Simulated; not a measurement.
# ClNO: vertical energies of changing the electron count from a Python script

What does it cost to change the electron count of ClNO? A script is to give vertical energies of changing the electron count; the system is ClNO. SMILES: O=NCl.

Computed with the Python package of the program. Level of theory: r2SCAN/def2-SVPD.

### Step 1. The system

Bond lengths: O1–N2 1.235 Å, N2–Cl3 1.728 Å. Angles: O1–N2–Cl3 111.0°.

The script holds or builds the structure itself.

### Step 2. The script

ip.py

```python
"""Vertical ionisation energy and electron affinity of ClNO."""

import dft as az


def total_energy(molecule, charge=0, unpaired=0):
    calc = (
        molecule.calculation()
        .basis(gaussian="def2-SVPD")
        .functional("r2SCAN")
    )
    if charge:
        calc = calc.charge(charge)
    if unpaired:
        calc = calc.spin("collinear", total=unpaired)
    return calc.run().report["free_energy_ev"]

clno = (
    az.Crystal.molecule()
    .atom("O", (-1.1148, -0.3273, 0.0))
    .atom("N", (-0.2255, 0.5297, 0.0))
    .atom("Cl", (1.3403, -0.2024, 0.0))
)

# delta-SCF style differences, no relaxation
parent = total_energy(clno, 0, 0)
cation = total_energy(clno, 1, 1)
print(f"E(N)   = {parent:.5f} eV")
print(f"E(N-1) = {cation:.5f} eV  (1 unpaired)")
print(f"vertical ionisation energy {cation - parent:.3f} eV")
anion = total_energy(clno, -1, 1)
print(f"E(N+1) = {anion:.5f} eV  (1 unpaired)")
print(f"vertical electron affinity {parent - anion:.3f} eV" + ("" if anion < parent else " (unbound in this basis)"))
print(f"fundamental gap IP - EA = {cation + anion - 2 * parent:.3f} eV")
```

### Step 3. The run

Command:

```sh
$ python ip.py
```

**Question.** What does it cost to change the electron count at this fixed geometry?

As calculated:

```
                  quantity      value
vertical ionisation energy  11.460 eV
vertical electron affinity   1.372 eV
             runs compared          3
```

In words: The ionisation energy is a difference of two total energies at the neutral geometry. The anion lies below the neutral molecule at this geometry. At this unrelaxed geometry removing an electron costs 11.46 eV and adding one releases 1.37 eV. The geometry is a force-field or estimated start, not a minimum of this method, and the basis set is short of its limit. All parts are taken at fixed geometry, without zero-point energy. At an unrelaxed start these energies can be a whole eV from those at the minimum, and a small affinity can change sign.

Run times: 4 timed runs behind this (inputs of 3 atoms) took 2.3 to 16 s of wall time each, on one thread of Arm Neoverse V1. The hosts were shared, so the times are rough. The program was a development build.
